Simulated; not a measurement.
Program: an electronic-structure code.

Input:

```yaml
crystal:
  periodic: [false, false, false]
  atoms:
    - { symbol: B, position_ang: [-0.019012, -0.019066, 0.064884] }
    - { symbol: H, position_ang: [-0.393145, 0.485086, 1.123946] }
    - { symbol: H, position_ang: [1.142009, 0.217828, -0.242986] }
    - { symbol: H, position_ang: [-0.827212, 0.041401, -0.853183] }
    - { symbol: O, position_ang: [0.023143, -1.678665, 0.394932] }
    - { symbol: H, position_ang: [-0.878108, -1.932883, 0.676822] }
    - { symbol: H, position_ang: [0.130988, 0.080934, 0.064884] }
basis:
  gaussian: { orbitals: def2-SVP }
hamiltonian:
  xc: pbe
neb:
  order_check: false
  images: 7
  f_tol: 0.05
  max_iterations: 8
  spring: 20.0
  final_atoms:
    - { symbol: B, position_ang: [-0.01905646, -0.16128936, -1.00121512] }
    - { symbol: H, position_ang: [0.36283053, -1.41456567, 3.35945603] }
    - { symbol: H, position_ang: [0.93223643, 0.59362363, -1.06470576] }
    - { symbol: H, position_ang: [-0.76521986, -0.36830403, -1.94700897] }
    - { symbol: O, position_ang: [-0.21969321, -0.77751588, 0.19107789] }
    - { symbol: H, position_ang: [-0.99338422, -1.37087322, 0.18726714] }
    - { symbol: H, position_ang: [0.33668879, -1.18857548, 2.6243288] }
  initial_path: idpp
```

Launched with:

```bash
$ dft run input.yaml --threads 1 --pin off --max-ram 2048MiB --backend cpu --events-out ev --progress --plain --runs-dir out
```

Task: Is this a sound run?

Result: The last atom was typed 0.18 Å from the first. The program accepted the input, but its numbers aren't properties of this system. The run ended unconverged.

```
WARN: NEB end point (image 0): max|allowed force component| = 1.387e3 eV/Å (the criterion of neb.relax_end_points is 1.000e-2). That is over neb.f_tol: it is no minimum, so the barrier can be far off. Relax it first
NEB end point (image 8): max|allowed force component| = 1.123e-2 eV/Å (the criterion of neb.relax_end_points is 1.000e-2)
NEB iter   1: max|band force component| = 3.953e1 eV/Å  barrier→ = 0.0000 eV  barrier← = 199.5370 eV  Δτ_max = 0.2000 Å  (255 SCF iters)
NEB iter   2: max|band force component| = 7.257e0 eV/Å  barrier→ = 0.0000 eV  barrier← = 199.5370 eV  Δτ_max = 0.2000 Å  (210 SCF iters)
NEB iter   3: max|band force component| = 6.471e0 eV/Å  barrier→ = 0.0000 eV  barrier← = 199.5370 eV  Δτ_max = 0.1978 Å  (203 SCF iters)
NEB iter   4: max|band force component| = 2.409e0 eV/Å  barrier→ = 0.0000 eV  barrier← = 199.5370 eV  Δτ_max = 0.1528 Å  (186 SCF iters)
NEB iter   5: max|band force component| = 1.455e0 eV/Å  barrier→ = 0.0000 eV  barrier← = 199.5370 eV  Δτ_max = 0.1998 Å  (177 SCF iters)
NEB iter   6: max|band force component| = 1.181e0 eV/Å  barrier→ = 0.0000 eV  barrier← = 199.5370 eV  Δτ_max = 0.1350 Å  (174 SCF iters)
NEB iter   7: max|band force component| = 1.031e0 eV/Å  barrier→ = 0.0000 eV  barrier← = 199.5370 eV  Δτ_max = 0.1389 Å  (174 SCF iters)
NEB iter   8: max|band force component| = 6.377e-1 eV/Å  barrier→ = 0.0000 eV  barrier← = 199.5370 eV  Δτ_max = 0.2000 Å  (175 SCF iters)
Error: NEB band did not converge after 8 iterations: max|band force component| = 6.38e-1 eV/Å (threshold 5.0e-2); raise `neb.max_iterations` in a new run, which can start from the last band evaluated (`neb.initial_path`, with `crystal.atoms` and `neb.final_atoms` set to its first and last images), …
```

The PBE/def2-SVP path search behind this (7 atoms in its input) lasted 47 s of wall time on one thread of Arm Neoverse V1, with a peak memory of 0.095 GiB. The host was shared, and the program was a development build.
